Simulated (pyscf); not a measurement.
H₂N–SiH₂–NH–SiH₂–NH₂ + HF → H₂N–SiH₂–NH–SiH(NH₂)–F + H₂ (four-centre exchange; singlet surface; H–Si, F–H broken, F–Si, H–H formed). Structures and frequencies: ωB97X-D3(BJ)/def2-SVP in PySCF. Energies in kJ/mol from the separated reactants.

```tsv
level	barrier	reaction energy
ωB97X-D3(BJ)/def2-TZVP	[?]	-155.9
PBE/def2-TZVP	55.0	-151.2
r²SCAN/def2-TZVP	58.2	-164.2
B3LYP-D3(BJ)/def2-TZVP	78.4	-158.6
M06-2X/def2-TZVP	84.4	-166.2
ωB97M-D3(BJ)/def2-TZVP	[?]	[?]
```

Fill in the missing entries.


- ωB97X-D3(BJ)/def2-TZVP, barrier: 80.6
- ωB97M-D3(BJ)/def2-TZVP, barrier: 77.7
- ωB97M-D3(BJ)/def2-TZVP, reaction energy: -156.5

The functionals in the table span 29.4 kJ/mol in this barrier, from PBE to M06-2X. The same reactants have a lower saddle, for a hydrogen exchange between HF and the two NH₂ groups that only gives back the same molecules (barrier +54.5 kJ/mol at ωB97M-D3(BJ)/def2-TZVP, against +77.7 kJ/mol here). This is the saddle that the search found; another between the same sides may lie lower.
